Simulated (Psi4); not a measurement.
# BHClO (SMILES O[B]Cl): U-wB97M-V/cc-pVDZ (sweep point 8)

Aim: the vertical doublet–quartet gap of BHClO at U-wB97M-V/cc-pVDZ (sweep point 8), from 2 runs. 

Program for the calculation: Psi4 1.11.

4 further runs of the same task are left out: 4 set aside as unsound or not needed.

### 1 Starting point

The species is BHClO (4 atoms), meant as a doublet with charge 0. As SMILES, `O[B]Cl`. The coordinates come from a PBE0-D4/def2-TZVP relaxation.

Bond lengths: O1–B2 1.334 Å, B2–Cl3 1.740 Å, O1–H4 0.961 Å. Angles: O1–B2–Cl3 122.2°, B2–O1–H4 113.5°.

### 2 The energy at U-wB97M-V/cc-pVDZ (sweep point 8)

Input file bclho.inp:

```
memory 1600 mb

molecule {
  0 2
  O      0.545600     0.191100    -0.589300
  B     -0.429900     0.065600     0.312600
  Cl    -0.557200    -1.323200     1.352900
  H      0.497000     1.006200    -1.096500
  units angstrom
  symmetry c1
}

set basis cc-pVDZ
set reference uks
set puream true
set scf_type pk
set dft_radial_points 250
set dft_spherical_points 1202
set maxiter 150

E = energy('wb97m-v')
```

Run with:

```
$ psi4 -i bclho.inp -o bclho.out -n 1
```

bclho.out (excerpt; [...] marks lines left out):

```text
[...]
  Running in c1 symmetry.
[...]
  Nuclear repulsion =   76.699725451239573
[...]
  Multiplicity = 2
[...]
  Nalpha       = 16
  Nbeta        = 15
[...]
    Number of basis functions: 51
[...]
   @UKS iter   1:  -560.74932300469868   -3.94295e-01   9.65028e-03 ADIIS/DIIS
[...]
   @UKS iter   9:  -560.84378290275163   -3.31279e-08   7.25779e-07 DIIS
[...]
   @S^2 Observed:                7.516866908E-01
[...]
    Orbital Energies [Eh]
    ---------------------
    Alpha Occupied:
       1A   -101.880166     2A    -19.399816     3A     -9.647475
       4A     -7.350362     5A     -7.344385     6A     -7.343692
       7A     -6.998169     8A     -1.196241     9A     -0.962523
      10A     -0.705673    11A     -0.560990    12A     -0.547805
      13A     -0.514545    14A     -0.437776    15A     -0.430406
      16A     -0.287587
    Alpha Virtual:
      17A      0.072444    18A      0.119028    19A      0.212021
      20A      0.262137    21A      0.325895    22A      0.360038
      23A      0.391250    24A      0.527214    25A      0.580142
[...]
  @UKS Final Energy:  -560.84378290275163
   => Energetics <=
    Nuclear Repulsion Energy =             76.6997254512395727
    One-Electron Energy =                -924.7691262908022054
    Two-Electron Energy =                 318.2544038117655987
    DFT Exchange-Correlation Energy =     -31.1572442933470626
    Empirical Dispersion Energy =           0.0000000000000000
    VV10 Nonlocal Energy =                  0.1284584183924730
    Total Energy =                       -560.8437829027516273
[...]
 Multipole Moments:
 ------------------------------------------------------------------------------------
     Multipole            Electronic (a.u.)      Nuclear  (a.u.)        Total (a.u.)
 ------------------------------------------------------------------------------------
 L = 1.  Multiply by 2.5417464519 to convert [e a0] to [Debye]
 Dipole X            :         -0.9964181            1.1680124            0.1715943
 Dipole Y            :         -0.8426221            1.4825614            0.6399393
 Dipole Z            :          1.4015064           -1.9754999           -0.5739935
 Magnitude           :                                                    0.8766045
[...]
```

Run time: 1.8 min. Hardware: 1 thread of Intel Xeon Platinum 8275CL at 3.00GHz (Skylake/Cascade Lake), shared host; peak memory 1.4 GiB.

### 3 The quartet, same level

Input file input.inp:

```
memory 1600 MB

molecule m {
  0 4
  O      0.545600     0.191100    -0.589300
  B     -0.429900     0.065600     0.312600
  Cl    -0.557200    -1.323200     1.352900
  H      0.497000     1.006200    -1.096500
  symmetry c1
}

set basis cc-pVDZ
set reference uks
set puream true
set scf_type pk
set dft_radial_points 250
set dft_spherical_points 1202
set maxiter 150

energy('wb97m-v')
```

Run with:

```
$ psi4 -n 1 input.inp input.out
```

input.out (excerpt; [...] marks lines left out):

```text
[...]
  Running in c1 symmetry.
[...]
  Nuclear repulsion =   76.699725451239573
[...]
  Multiplicity = 4
[...]
  Nalpha       = 17
  Nbeta        = 14
[...]
    Number of basis functions: 51
[...]
   @UKS iter   1:  -560.40054239096821   -4.55149e-02   1.13256e-02 ADIIS/DIIS
[...]
   @UKS iter  12:  -560.55356247711745   -1.92199e-08   7.75559e-07 DIIS
[...]
   @S^2 Observed:                3.753031607E+00
[...]
    Orbital Energies [Eh]
    ---------------------
    Alpha Occupied:
       1A   -102.021859     2A    -19.333800     3A     -9.784172
       4A     -7.499531     5A     -7.480809     6A     -7.475542
       7A     -6.902801     8A     -1.140321     9A     -1.074067
      10A     -0.683352    11A     -0.610521    12A     -0.569485
      13A     -0.546628    14A     -0.503355    15A     -0.454736
      16A     -0.263913    17A     -0.144653
    Alpha Virtual:
      18A      0.149387    19A      0.196731    20A      0.268374
      21A      0.302955    22A      0.379313    23A      0.412343
      24A      0.510521    25A      0.533494    26A      0.579103
[...]
  @UKS Final Energy:  -560.55356247711745
   => Energetics <=
    Nuclear Repulsion Energy =             76.6997254512395727
    One-Electron Energy =                -923.3498514352321536
    Two-Electron Energy =                 317.1150935803271977
    DFT Exchange-Correlation Energy =     -31.1468594523286093
    Empirical Dispersion Energy =           0.0000000000000000
    VV10 Nonlocal Energy =                  0.1283293788764623
    Total Energy =                       -560.5535624771174525
[...]
 Multipole Moments:
 ------------------------------------------------------------------------------------
     Multipole            Electronic (a.u.)      Nuclear  (a.u.)        Total (a.u.)
 ------------------------------------------------------------------------------------
 L = 1.  Multiply by 2.5417464519 to convert [e a0] to [Debye]
 Dipole X            :         -1.1520901            1.1680124            0.0159223
 Dipole Y            :         -2.1875856            1.4825614           -0.7050242
 Dipole Z            :          2.4361035           -1.9754999            0.4606036
 Magnitude           :                                                    0.8422994
[...]
```

It took 2.4 min on 1 thread of Intel Xeon Platinum 8275CL at 3.00GHz (Skylake/Cascade Lake), shared host; peak memory 1.4 GiB.

### 4 Summary of results

At U-wB97M-V/cc-pVDZ (sweep point 8):

| quantity | value |
| --- | --- |
| doublet: total energy | -560.84378 Eh |
| doublet: dipole moment | 2.23 D |
| doublet: HOMO energy (highest over α and β) | -7.83 eV |
| doublet: LUMO energy (lowest over α and β) | 0.29 eV |
| doublet: ⟨S²⟩ | 0.752 |
| quartet: total energy | -560.55356 Eh |
| quartet: dipole moment | 2.14 D |
| quartet: HOMO energy (highest over α and β) | -3.94 eV |
| quartet: ⟨S²⟩ | 3.753 |
| vertical energy of the quartet above the doublet | 7.897 eV |

What this shows: At this shape the quartet lies 7.90 eV (182 kcal/mol) above the doublet.
